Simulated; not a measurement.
# BHO (singlet): inputs that go wrong at scale of all distances = 0.868

2 inputs are run for BHO (singlet) as typed; the log has to tell whether the result can be used and what must change.

Program: an electronic-structure code, Gaussian basis. Level of theory: the settings change from run to run. These are calculated values, not measurements.

12 further runs of the same task are left out: 10 that didn't finish, 2 set aside as unsound or not needed.

## 1. The system

The geometry derives from a PBE0/def2-TZVP stationary point (not a proven minimum). All distances are scaled together.

3 atoms, charge 0, spin multiplicity 1.

Atoms are counted from 1 here; the program's logs count them from 0.

Bond lengths: B1–O2 1.104 Å, O2–H3 0.827 Å. Angles: B1–O2–H3 180.0°.

## 2. Input 1

in.yaml

```yaml
crystal:
  periodic: [false, false, false]
  atoms:
    - {symbol: B, position_ang: [0.000000, 0.000000, 1.011618]}
    - {symbol: O, position_ang: [0.000000, 0.000000, -0.092539]}
    - {symbol: H, position_ang: [0.000000, 0.000000, -0.919079]}
basis:
  gaussian: {orbitals: 6-31G}
correlation: {active_space: {window: {electrons: 2, orbitals: 2}}}
magnetization: {spin_polarized: true, initial_magnetization: 0}
```

Command:

```sh
> dft run in.yaml --threads 1 --pin off --events-out ev --progress --plain --max-ram 2393MiB
```

Standard output:

```text
Error: invalid value for `correlation.active_space`: it starts from restricted Hartree–Fock orbitals; set hamiltonian.xc: hf without magnetization.spin_polarized
```

Run time: 0.03 s. Hardware: 1 thread of Arm Neoverse V1, shared host.

What is wrong: The run was refused. An active space is asked on unrestricted orbitals. To mend it, drop spin_polarized: true.

## 3. Input 2

in.yaml

```yaml
crystal:
  periodic: [false, false, false]
  atoms:
    - {symbol: B, position_ang: [0.000000, 0.000000, 1.011618]}
    - {symbol: O, position_ang: [0.000000, 0.000000, -0.092539]}
    - {symbol: H, position_ang: [0.000000, 0.000000, -0.919079]}
basis:
  gaussian: {orbitals: 6-31G}
magnetization: {spin_polarized: false}
correlation: {method: sc_nevpt2, electrons: outside_noble_gas}
output: {forces: true}
```

Same command.

Standard output:

```text
Error: this correlation method needs an active space: name one as the reference
```

It took 0.03 s on 1 thread of Arm Neoverse V1, shared host.

**Diagnosis.** The run was refused. This method needs an active space and has none. Cure: add an active_space block.

## 4. How the runs ended

| input | level | ended | cause | time |
| --- | --- | --- | --- | --- |
| 1 | CASSCF(2,2)/6-31G | refused | an active space is asked on unrestricted orbitals | 0.03 s |
| 2 | 'sc_nevpt2'/6-31G | refused | this method needs an active space and has none | 0.03 s |

2 refused.
